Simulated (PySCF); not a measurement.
Shieldings and the share of exact exchange

Molecule: SMILES [C-]#[N+]C=C, C₃H₃N.

Numbering as in the mapped SMILES `[C-:1]#[N+:2][CH:3]=[CH2:4]` (H(Xn): hydrogen on atom n). Ha(C4) is cis to N2; Hb(C4) is trans to N2.

GIAO shieldings (ppm, equivalent atoms averaged) in PySCF 2.14.0 with density-fitted response routines on the PBE0-D3(BJ)/def2-SVP geometry, basis pcSseg-2, gas phase, non-relativistic:

```tsv
functional	exact exchange (%)	σ(C4)	σ(N2)
BLYP	0	46.2	47.0
BP86	0	49.7	50.9
PBE	0	49.5	50.2
PBE0	25	52.7	57.0
mPW1PW91	25	52.1	56.5
BHandHLYP	50	53.1	60.6
HF	100	63.1	75.4
```

Q: Fit each shielding as a line in the percentage of exact exchange.

A: σ(C4) = 48.4 + 0.14 x (rms 1.4 ppm); σ(N2) = 49.5 + 0.25 x (rms 1.4 ppm). The functionals also differ in their semilocal parts, which the line can't hold; Hartree–Fock has no correlation at all.

Q: What does the line predict for B3LYP (20 %), and what does the run give?

A: σ(C4): 51.2 predicted, 48.7 computed; σ(N2): 54.5 predicted, 52.5 computed ppm.

Run times: 8 timed runs behind this (inputs of 7 atoms) took 3.9 to 14 s of wall time each (median 11 s), on one thread of Arm Neoverse V1 or Intel Xeon Platinum 8488C. The hosts were shared, so the times are rough.
